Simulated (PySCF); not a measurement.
# C4H7S (SMILES CS[C]1CC1): UMP2/def2-SVP

What is the vertical ionisation energy of C4H7S at UMP2/def2-SVP? 

The calculation is run with PySCF 2.14.0.

8 further runs of the same task are left out: 8 that didn't finish.

**1. The system as given**

C4H7S: 12 atoms, total charge 0, spin state doublet. As SMILES, `CS[C]1CC1`. Geometry: relaxed at GFN2-xTB. This is one conformer, not always the lowest.

Bond lengths: C1–S2 1.821 Å, S2–C3 1.711 Å, C3–C4 1.477 Å, C3–C5 1.471 Å, C4–C5 1.515 Å, C1–H6 1.085 Å, C1–H7 1.086 Å, C1–H8 1.085 Å, C4–H9 1.082 Å, C4–H10 1.084 Å, C5–H11 1.082 Å, C5–H12 1.084 Å. Some angles: C1–S2–C3 99.0°, S2–C3–C4 129.6°, S2–C3–C5 128.8°, C4–C3–C5 61.8°, C3–C4–C5 58.9°, C3–C5–C4 59.3°, S2–C1–H6 109.2°, S2–C1–H7 109.1°, S2–C1–H8 107.2°, C3–C4–H9 118.1°.

**2. The energy at UMP2/def2-SVP**

File job.py:

```python
# CS[C]1CC1
from pyscf import gto, scf, mp

system = gto.Mole()
system.atom = '''
C     -2.413142     2.494155     2.223395
S      0.837546     1.409962     2.536976
C      1.314305     0.364547    -0.485962
C      0.109850    -1.754006    -1.847302
C      2.933479    -1.712092    -1.376722
H     -3.556351     0.980787     1.443241
H     -2.457834     4.133266     0.990292
H     -3.066534     2.998580     4.100366
H     -0.542956    -1.425931    -3.756549
H     -1.046606    -3.097771    -0.819329
H      4.153769    -1.360452    -2.978549
H      3.734458    -3.031064    -0.029877
'''
system.spin = 1
system.basis = 'def2-svp'
system.verbose = 3
system.charge = 0
system.max_memory = 40
system.unit = 'bohr'
system.build()

myscf = scf.UHF(system)
myscf.conv_tol = 1e-08
myscf.max_cycle = 60
myscf.direct_scf_tol = 1e-10
myscf.kernel()

pt = mp.MP2(myscf, frozen=9).run()
e_tot = pt.e_tot
print('E = %.10f Eh' % e_tot)
```

Command:

```
OMP_NUM_THREADS=1 python job.py
```

Log:

```text
converged SCF energy = -552.745846898609  <S^2> = 0.76458619  2S+1 = 2.0145334
E(UMP2) = -553.40985469625  E_corr = -0.664007797640707
E(SCS-UMP2) = -553.40367134686  E_corr = -0.65782444825112
E = -553.4098546962 Eh
```

Run time: 21 s. Hardware: 1 thread of Intel Xeon Platinum 8488C (Sapphire Rapids), shared host; peak memory 0.28 GiB.

**3. The singlet cation, same level**

File calc.py:

```python
from pyscf import gto, mp

mol = gto.Mole()
mol.atom = [
    ('C', (-1.276980, 1.319850, 1.176570)),
    ('S', (0.443210, 0.746120, 1.342510)),
    ('C', (0.695500, 0.192910, -0.257160)),
    ('C', (0.058130, -0.928180, -0.977550)),
    ('C', (1.552330, -0.906000, -0.728530)),
    ('H', (-1.881940, 0.519010, 0.763730)),
    ('H', (-1.300630, 2.187230, 0.524040)),
    ('H', (-1.622740, 1.586780, 2.169820)),
    ('H', (-0.287320, -0.754570, -1.987880)),
    ('H', (-0.553840, -1.639270, -0.433570)),
    ('H', (2.198080, -0.719920, -1.576180)),
    ('H', (1.976190, -1.603970, -0.015810)),
]
mol.verbose = 3
mol.charge = 1
mol.basis = 'def2-svp'
mol.max_memory = 40
mol.build()

myscf = mol.RHF()
myscf.conv_tol = 1e-08
myscf.max_cycle = 60
myscf.direct_scf_tol = 1e-10
myscf.kernel()

pt = mp.MP2(myscf, frozen=9).run()
e_tot = pt.e_tot
print('E = %.10f Eh' % e_tot)
```

Command:

```
OMP_NUM_THREADS=1 python calc.py
```

Log:

```text
converged SCF energy = -552.480994890059

E(RMP2) = -553.154539885503  E_corr = -0.673544995443535
E(SCS-RMP2) = -553.149784378419  E_corr = -0.66878948836002
E = -553.1545398855 Eh
```

Wall time 16 s (1 thread of Intel Xeon Platinum 8488C (Sapphire Rapids), shared host); peak memory 0.26 GiB.

**4. Outcome**

At UMP2/def2-SVP, 9 core orbitals frozen:

| quantity | value |
| --- | --- |
| doublet C4H7S: total energy | -553.40985 Eh |
| doublet C4H7S: dipole moment (Hartree–Fock density) | 1.48 D |
| doublet C4H7S: HOMO energy (Hartree–Fock orbitals) (highest over α and β) | -8.31 eV |
| doublet C4H7S: LUMO energy (Hartree–Fock orbitals) (lowest over α and β) | 3.18 eV |
| doublet C4H7S: correlation energy (9 core orbitals frozen) | -664.0 mEh |
| doublet C4H7S: ⟨S²⟩ of the reference determinant | 0.765 |
| singlet cation: total energy | -553.15454 Eh |
| singlet cation: HOMO energy (Hartree–Fock orbitals) | -16.42 eV |
| singlet cation: LUMO energy (Hartree–Fock orbitals) | -5.53 eV |
| singlet cation: HOMO–LUMO gap (Hartree–Fock orbitals) | 10.88 eV |
| singlet cation: correlation energy (9 core orbitals frozen) | -673.5 mEh |
| vertical ionisation energy (to the singlet cation) | 6.947 eV |

What this shows: Removing an electron at fixed nuclei costs 6.95 eV (160 kcal/mol). Only the singlet of the ionised species was computed; a triplet could lie lower. Mulliken charges (singlet cation) of the mean-field density run from -0.14 on C1 to +0.25 on S2; they depend strongly on the basis.
